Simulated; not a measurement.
Input for the program: R-CCSD(T)/aug-cc-pVDZ on C3H6O (SMILES CC(C)=O) with ghost functions, monomers drawn apart or pushed together.

Input:
```yaml
crystal:
  periodic: [false, false, false]
  atoms:
    - {symbol: C, position_ang: [0.43698184, -0.30543280, 4.88856309]}
    - {symbol: C, position_ang: [0.24738216, -0.00635835, 3.41826426]}
    - {symbol: C, position_ang: [0.30941369, 1.44940182, 3.01389073]}
    - {symbol: O, position_ang: [0.05600966, -0.88617973, 2.61072446]}
    - {symbol: H, position_ang: [1.42838825, 0.02382652, 5.21056973]}
    - {symbol: H, position_ang: [-0.29038447, 0.24947667, 5.48620203]}
    - {symbol: H, position_ang: [0.32903513, -1.37199214, 5.07026162]}
    - {symbol: H, position_ang: [0.21133897, 1.54551694, 1.93550229]}
    - {symbol: H, position_ang: [-0.49271457, 2.00569035, 3.50603677]}
    - {symbol: H, position_ang: [1.25120194, 1.89533676, 3.34293916]}
basis:
  gaussian:
    orbitals: aug-cc-pVDZ
    ghost_atoms:
      - {symbol: H, position_ang: [-0.34819692, -0.23171982, -0.37029810]}
      - {symbol: H, position_ang: [-0.25523136, -0.43205205, 0.34241316]}
magnetization: {spin_polarized: false}
correlation: {method: ccsd_t, electrons: outside_noble_gas}
scf: {lower_state_search: off}
```

It printed:

```
WARN dft: RAYON_NUM_THREADS=2 ignored (pool sized by the plan → 2); use --threads N
Functional definition: HF
these checks for a lower state are left out or cut short: stability, starts, cluster_reference, orbital_swaps, neighbouring_geometries, increment
integrals: 0.55 GiB planned
1603 factors; integrals over basis functions are off by at most 8.9e-4 eV
mean field: 0.51 GiB planned
mean field evaluation 1: about -5220.2586 eV, gradient 4.0e1 eV
mean field evaluation 2: about -5220.2598 eV, gradient 4.0e1 eV
mean field evaluation 4: about -5224.1884 eV, gradient 5.4e0 eV
mean field evaluation 8: about -5224.2850 eV, gradient 4.5e-1 eV
mean field -5224.28673208 eV, -191.9889962551 hartree, gradient 2.6e-6 eV, S^2 0.000000; 0 other end points of the search recorded, 0 dependent functions left out
4 core orbitals not correlated
reference -5224.28673208 eV, -191.9889962551 hartree; 12, 12 occupied and 148, 148 virtual orbitals, 1603 factors
second order -17.04653066 eV of doubles, -0.00000000 eV of singles
coupled cluster: 1.63 GiB planned
cycle   1  -17.50838423 eV  change   -4.6e-1 eV  update   1.0e-1
cycle   2  -17.97581278 eV  change   -4.7e-1 eV  update   3.2e-2
cycle   3  -18.11049788 eV  change   -1.3e-1 eV  update   1.7e-2
cycle   4  -18.10633280 eV  change    4.2e-3 eV  update   4.4e-3
cycle   5  -18.10562846 eV  change    7.0e-4 eV  update   2.0e-3
cycle   6  -18.10612058 eV  change   -4.9e-4 eV  update   6.6e-4
cycle   7  -18.10593833 eV  change    1.8e-4 eV  update   2.5e-4
cycle   8  -18.10587440 eV  change    6.4e-5 eV  update   8.9e-5
cycle   9  -18.10589668 eV  change   -2.2e-5 eV  update   3.4e-5
cycle  10  -18.10591130 eV  change   -1.5e-5 eV  update   1.1e-5
perturbative correction -0.63632813 eV, -0.0233846274 hartree
Total energy: -5243.02897151 eV, -192.6777608502 hartree
Checks for a lower state left out: stability, starts, cluster_reference, orbital_swaps, neighbouring_geometries, increment
```

The calculation finished and met its thresholds.

Cost: roughly 60 core-seconds.
